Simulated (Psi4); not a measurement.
# CH4Si (SMILES C[SiH]) at HSE06/def2-TZVP

Aim: the energy change on altering one bond length of CH4Si at HSE06/def2-TZVP, from 2 runs. 

Program for the calculation: Psi4 1.11.

1 further run of the same task is left out (set aside as unsound or not needed).

### Step 1. The molecule

CH4Si has 6 atoms, charge 0, and is taken as a singlet. SMILES: `C[SiH]`. The shape is that of a PBE0-D4/def2-TZVP optimisation.

Bond lengths: C1–Si2 1.892 Å, C1–H3 1.098 Å, C1–H4 1.091 Å, C1–H5 1.098 Å, Si2–H6 1.531 Å. Angles: C1–Si2–H6 94.2°, Si2–C1–H3 109.7°, Si2–C1–H4 113.8°, Si2–C1–H5 109.5°, H3–C1–H4 109.0°, H3–C1–H5 105.5°, H4–C1–H5 109.0°.

### Step 2. Energy and forces at HSE06/def2-TZVP

job.inp

```
memory 2200 MB

molecule m {
  0 1
  C     -0.17668939    -0.69163976    -0.69976558
  Si     1.73344577     0.39646454     2.12083963
  H     -2.18622415    -0.77497668    -0.19313001
  H      0.40629112    -2.52391821    -1.44186103
  H     -0.04535343     0.72187538    -2.21249135
  H      0.26871905     2.87238371     2.42640834
  units au
  symmetry c1
}

set globals {
  puream true
  e_convergence 1e-09
  d_convergence 1e-08
  scf_type pk
  dft_radial_points 99
  dft_spherical_points 590
}

E, wfn = gradient('hse06/def2-TZVP', return_wfn=True)
oeprop(wfn, 'WIBERG_LOWDIN_INDICES', 'DIPOLE', 'QUADRUPOLE')
```

Launch:

```sh
psi4 job.inp job.out -n 1
```

job.out:

```text
Psi4 1.11 release

gradient() will perform analytic gradient computation.

   => Loading Basis Set <=

    Name: DEF2-TZVP
    Role: ORBITAL
    Keyword: BASIS

         ---------------------------------------------------------
                                   SCF
                              RKS Reference
                        1 Threads,   2098 MiB Core
         ---------------------------------------------------------

  ==> Geometry <==

    Molecular point group: c1
    Full point group: C1

    Geometry (in Bohr), charge = 0, multiplicity = 1:

       Center              X                  Y                   Z               Mass
    ------------   -----------------  -----------------  -----------------  -----------------
         C           -1.194850494774    -0.761850669592    -1.824673291881    12.000000000000
         SI           0.715284665226     0.326253630408     0.995931918119    27.976926534650
         H           -3.204385254774    -0.845187589592    -1.318037721881     1.007825032230
         H           -0.611869984774    -2.594129119592    -2.566768741881     1.007825032230
         H           -1.063514534774     0.651664470408    -3.337399061881     1.007825032230
         H           -0.749442054774     2.802172800408     1.301500628119     1.007825032230

  Running in c1 symmetry.

  Rotational constants: A =      3.11498  B =      0.41558  C =      0.39296 [cm^-1]
  Rotational constants: A =  93384.65130  B =  12458.69114  C =  11780.53203 [MHz]
  Nuclear repulsion =   48.603693730984361

  Charge       = 0
  Multiplicity = 1
  Electrons    = 24
  Nalpha       = 12
  Nbeta        = 12

  ==> Algorithm <==

  SCF Algorithm Type is PK.
  DIIS enabled.
  MOM disabled.
  Fractional occupation disabled.
  Guess Type is SAD.
  Energy threshold   = 1.00e-09
  Density threshold  = 1.00e-08
  Integral threshold = 1.00e-12

  ==> Primary Basis <==

  Basis Set: DEF2-TZVP
    Blend: DEF2-TZVP
    Number of shells: 40
    Number of basis functions: 92
    Number of Cartesian functions: 102
    Spherical Harmonics?: true
    Max angular momentum: 3

  ==> DFT Potential <==

   => LibXC <=

    Version 7.1.2

   => Composite Functional: HSE06 <=

    HSE06 Hyb-GGA Exchange-Correlation Functional

    Deriv               =              1
    GGA                 =           TRUE
    Meta                =          FALSE

    Exchange Hybrid     =           TRUE
    MP2 Hybrid          =          FALSE

   => Exchange Functionals <=

    1.0000   short-range part of the PBE (default w=0 gives PBEh) [omega = 0.1100]
    -0.2500   short-range part of the PBE (default w=0 gives PBEh) [omega = 0.1100]

   => Exact (HF) Exchange <=

    -0.2500            HF,LR [omega = 0.1100]
    0.2500               HF

   => Correlation Functionals <=

    1.0000   Perdew, Burke & Ernzerhof

   => LibXC Density Thresholds  <==

    XC_HYB_GGA_XC_HSE06:  1.00E-15

   => Molecular Quadrature <=

    Radial Scheme          =       TREUTLER
    Pruning Scheme         =           NONE
    Nuclear Scheme         =       TREUTLER

    Blocking Scheme        =         OCTREE
    BS radius alpha        =              1
    Pruning alpha          =              1
    Radial Points          =             99
    Spherical Points       =            590
    Total Points           =         334754
    Total Blocks           =           2457
    Max Points             =            256
    Max Functions          =             92
    Weights Tolerance      =       1.00E-15

  ==> Integral Setup <==

  Using in-core PK algorithm.
   Calculation information:
      Number of atoms:                   6
      Number of AO shells:              40
      Number of primitives:             71
      Number of atomic orbitals:       102
      Number of basis functions:        92

      Integral cutoff                 1.00e-12
      Number of threads:                 1

  Performing in-core PK
  Using 27458343 doubles for integral storage.
  We computed 328328 shell quartets total.
  Whereas there are 336610 unique shell quartets.

  Computing range-separated integrals for PK
  We computed 328328 wK shell quartets total.
  Whereas there are 336610 wK unique shell quartets.

  ==> DiskJK: Disk-Based J/K Matrices <==

    J tasked:                  Yes
    K tasked:                  Yes
    wK tasked:                 Yes
    Omega:               1.100E-01
    Memory [MiB]:              770
    Schwarz Cutoff:          1E-12

  Cached 100.0% of DFT collocation blocks in 0.785 [GiB].

  Minimum eigenvalue in the overlap matrix is 1.3446647367E-03.
  Reciprocal condition number of the overlap matrix is 1.9461809650E-04.
    Using symmetric orthogonalization.

  ==> Pre-Iterations <==

  SCF Guess: Superposition of Atomic Densities via on-the-fly atomic UHF (no occupation information).

   -------------------------
    Irrep   Nso     Nmo
   -------------------------
     A         92      92
   -------------------------
    Total      92      92
   -------------------------

  ==> Iterations <==

                        Total Energy        Delta E     RMS |[F,P]|

   @RKS iter SAD:  -329.26514110092501   -3.29265e+02   0.00000e+00
   @RKS iter   1:  -329.50849526140519   -2.43354e-01   8.51360e-03 ADIIS/DIIS
   @RKS iter   2:  -329.25089944311378    2.57596e-01   9.97423e-03 ADIIS/DIIS
   @RKS iter   3:  -329.79401790997468   -5.43118e-01   1.12333e-03 ADIIS/DIIS
   @RKS iter   4:  -329.80051333626716   -6.49543e-03   2.85724e-04 ADIIS/DIIS
   @RKS iter   5:  -329.80084459139925   -3.31255e-04   4.07039e-05 DIIS
   @RKS iter   6:  -329.80085261931765   -8.02792e-06   9.04513e-06 DIIS
   @RKS iter   7:  -329.80085303663913   -4.17321e-07   9.67497e-07 DIIS
   @RKS iter   8:  -329.80085303888035   -2.24122e-09   1.92018e-07 DIIS
   @RKS iter   9:  -329.80085304147798   -2.59763e-09   6.74402e-08 DIIS
   @RKS iter  10:  -329.80085304150793   -2.99565e-11   1.10488e-08 DIIS
   @RKS iter  11:  -329.80085304150799   -5.68434e-14   3.46249e-09 DIIS
  Energy and wave function converged.

  ==> Post-Iterations <==

   Electrons on quadrature grid:
      Ntotal   =   23.9999984400 ; deviation = -1.560e-06

    Orbital Energies [Eh]
    ---------------------

    Doubly Occupied:

       1A    -66.247250     2A    -10.194505     3A     -5.316713
       4A     -3.655697     5A     -3.647444     6A     -3.644521
       7A     -0.706947     8A     -0.472693     9A     -0.408946
      10A     -0.404964    11A     -0.308763    12A     -0.217033

    Virtual:

      13A     -0.106930    14A      0.011412    15A      0.060461
      16A      0.080495    17A      0.090553    18A      0.099062
      19A      0.181327    20A      0.181675    21A      0.191052
      22A      0.200642    23A      0.206402    24A      0.207311
      25A      0.233053    26A      0.276283    27A      0.293951
      28A      0.302521    29A      0.384921    30A      0.400940
      31A      0.439622    32A      0.453103    33A      0.485428
      34A      0.528402    35A      0.609649    36A      0.738941
      37A      0.753006    38A      0.872340    39A      0.882525
      40A      0.888616    41A      0.946374    42A      0.960598
      43A      0.981464    44A      0.999099    45A      1.016055
      46A      1.093372    47A      1.116929    48A      1.120185
      49A      1.134717    50A      1.205638    51A      1.237200
      52A      1.319089    53A      1.336954    54A      1.353632
      55A      1.485084    56A      1.518951    57A      1.568809
      58A      1.570525    59A      1.617082    60A      1.762516
      61A      1.864994    62A      1.907301    63A      1.962829
      64A      2.013324    65A      2.145115    66A      2.192979
      67A      2.277031    68A      2.313066    69A      2.327165
      70A      2.379165    71A      2.433991    72A      2.550065
      73A      2.587858    74A      2.714946    75A      2.853564
      76A      3.084558    77A      3.110792    78A      3.230366
      79A      3.260903    80A      3.315701    81A      3.321752
      82A      3.516537    83A      3.540348    84A      3.541955
      85A      4.189635    86A      4.231083    87A      4.356357
      88A      6.044681    89A      6.141485    90A      6.388350
      91A     10.396326    92A     22.178451

    Final Occupation by Irrep:
              A
    DOCC [    12 ]
    NA   [    12 ]
    NB   [    12 ]

  @RKS Final Energy:  -329.80085304150799

   => Energetics <=

    Nuclear Repulsion Energy =             48.6036937309843609
    One-Electron Energy =                -551.1327488767976774
    Two-Electron Energy =                 193.9887893566717594
    DFT Exchange-Correlation Energy =     -21.2605872523663884
    Empirical Dispersion Energy =           0.0000000000000000
    VV10 Nonlocal Energy =                  0.0000000000000000
    Total Energy =                       -329.8008530415079917

Computation Completed

Properties will be evaluated at   0.000000,   0.000000,   0.000000 [a0]

Properties computed using the SCF density matrix

 Multipole Moments:

 ------------------------------------------------------------------------------------
     Multipole            Electronic (a.u.)      Nuclear  (a.u.)        Total (a.u.)
 ------------------------------------------------------------------------------------

 L = 1.  Multiply by 2.5417464519 to convert [e a0] to [Debye]
 Dipole X            :          2.4996272           -2.7843295           -0.2847023
 Dipole Y            :         -0.0727727            0.0109674           -0.0618053
 Dipole Z            :          2.5799988           -2.9256978           -0.3456990
 Magnitude           :                                                    0.4520875

 ------------------------------------------------------------------------------------

	total time  =         29 seconds =       0.48 minutes

         ------------------------------------------------------------
                                   SCF GRAD
         ------------------------------------------------------------

  ==> Geometry <==

    Molecular point group: c1
    Full point group: C1

    Geometry (in Bohr), charge = 0, multiplicity = 1:

       Center              X                  Y                   Z               Mass
    ------------   -----------------  -----------------  -----------------  -----------------
         C           -1.194850494774    -0.761850669592    -1.824673291881    12.000000000000
         SI           0.715284665226     0.326253630408     0.995931918119    27.976926534650
         H           -3.204385254774    -0.845187589592    -1.318037721881     1.007825032230
         H           -0.611869984774    -2.594129119592    -2.566768741881     1.007825032230
         H           -1.063514534774     0.651664470408    -3.337399061881     1.007825032230
         H           -0.749442054774     2.802172800408     1.301500628119     1.007825032230

  Nuclear repulsion =   48.603693730984361

  ==> Basis Set <==

  Basis Set: DEF2-TZVP
    Blend: DEF2-TZVP
    Number of shells: 40
    Number of basis functions: 92
    Number of Cartesian functions: 102
    Spherical Harmonics?: true
    Max angular momentum: 3

  ==> DirectJKGrad: Integral-Direct SCF Gradients <==

    Gradient:                    1
    J tasked:                  Yes
    K tasked:                  Yes
    wK tasked:                 Yes
    Omega:               1.100E-01
    Integrals threads:           1
    Schwarz Cutoff:          1E-12

  ==> DFT Potential <==

   => LibXC <=

    Version 7.1.2

   => Composite Functional: HSE06 <=

    HSE06 Hyb-GGA Exchange-Correlation Functional

    Deriv               =              1
    GGA                 =           TRUE
    Meta                =          FALSE

    Exchange Hybrid     =           TRUE
    MP2 Hybrid          =          FALSE

   => Exchange Functionals <=

    1.0000   short-range part of the PBE (default w=0 gives PBEh) [omega = 0.1100]
    -0.2500   short-range part of the PBE (default w=0 gives PBEh) [omega = 0.1100]

   => Exact (HF) Exchange <=

    -0.2500            HF,LR [omega = 0.1100]
    0.2500               HF

   => Correlation Functionals <=

    1.0000   Perdew, Burke & Ernzerhof

   => LibXC Density Thresholds  <==

    XC_HYB_GGA_XC_HSE06:  1.00E-15

   => Molecular Quadrature <=

    Radial Scheme          =       TREUTLER
    Pruning Scheme         =           NONE
    Nuclear Scheme         =       TREUTLER

    Blocking Scheme        =         OCTREE
    BS radius alpha        =              1
    Pruning alpha          =              1
    Radial Points          =             99
    Spherical Points       =            590
    Total Points           =         334754
    Total Blocks           =           2457
    Max Points             =            256
    Max Functions          =             92
    Weights Tolerance      =       1.00E-15

  -Total Gradient:
     Atom            X                  Y                   Z
    ------   -----------------  -----------------  -----------------
       1        0.000266061032     0.000084101708     0.000384406583
       2       -0.000141432765    -0.000091648013    -0.000225123382
       3       -0.000207282391     0.000032189554     0.000084383335
       4        0.000078293059    -0.000193493528    -0.000068810079
       5        0.000022316736     0.000189821435    -0.000150568282
       6       -0.000029176468    -0.000018886431    -0.000034651620

	total time  =          8 seconds =       0.13 minutes

Properties will be evaluated at   0.000000,   0.000000,   0.000000 [a0]
OEProp: No title given, name of density matrix used for the following properties is 'SCF density'

 Multipole Moments:

 ------------------------------------------------------------------------------------
     Multipole            Electronic (a.u.)      Nuclear  (a.u.)        Total (a.u.)
 ------------------------------------------------------------------------------------

 L = 1.  Multiply by 2.5417464519 to convert [e a0] to [Debye]
 Dipole X            :          2.4996272           -2.7843295           -0.2847023
 Dipole Y            :         -0.0727727            0.0109674           -0.0618053
 Dipole Z            :          2.5799988           -2.9256978           -0.3456990
 Magnitude           :                                                    0.4520875

 L = 2.  Multiply by 1.3450342976 to convert [e a0^2] to [Debye ang]
 Quadrupole XX       :        -44.5665482           28.0640527          -16.5024956
 Quadrupole XY       :         -9.0628090           10.2313406            1.1685316
 Quadrupole XZ       :        -33.0828441           31.4225208           -1.6603233
 Quadrupole YY       :        -37.1557188           20.6933656          -16.4623532
 Quadrupole YZ       :        -22.6710135           22.1344250           -0.5365885
 Quadrupole ZZ       :        -71.2562892           55.0205827          -16.2357065
 Traceless XX        :          6.4263039           -6.5286143           -0.1023105
 Traceless YY        :         13.8371333          -13.8993014           -0.0621681
 Traceless ZZ        :        -20.2634371           20.4279157            0.1644786

 ------------------------------------------------------------------------------------

  Wiberg Bond Indices using Orthogonal Lowdin Orbitals:

  Irrep: 1 Size: 6 x 6

                 1                   2                   3                   4                   5

    1     0.00000000000000     1.46269500745341     0.89410928446478     0.92024554598414     0.89350993243342
    2     1.46269500745341     0.00000000000000     0.11266655140257     0.09048288294391     0.11324929302871
    3     0.89410928446478     0.11266655140257     0.00000000000000     0.03008181576365     0.03357754700406
    4     0.92024554598414     0.09048288294391     0.03008181576365     0.00000000000000     0.03009418810057
    5     0.89350993243342     0.11324929302871     0.03357754700406     0.03009418810057     0.00000000000000
    6     0.06965645622170     0.98246581603499     0.00324803319066     0.00829451478828     0.00321855031674

                 6

    1     0.06965645622170
    2     0.98246581603499
    3     0.00324803319066
    4     0.00829451478828
    5     0.00321855031674
    6     0.00000000000000

  Atomic Valences:

 #  #
 Irrep: 1
      1:    4.240216226557449
      2:    2.761559550863590
      3:    1.073683231825724
      4:    1.079198947580541
      5:    1.073649510883492
      6:    1.066883370552374

    Psi4 run time: 0:00:37.01
```

Run time: 38 s. Hardware: 1 thread of AMD EPYC 7R43 (Zen 3), shared host; peak memory 1.2 GiB.

[end of part 1 of 2]
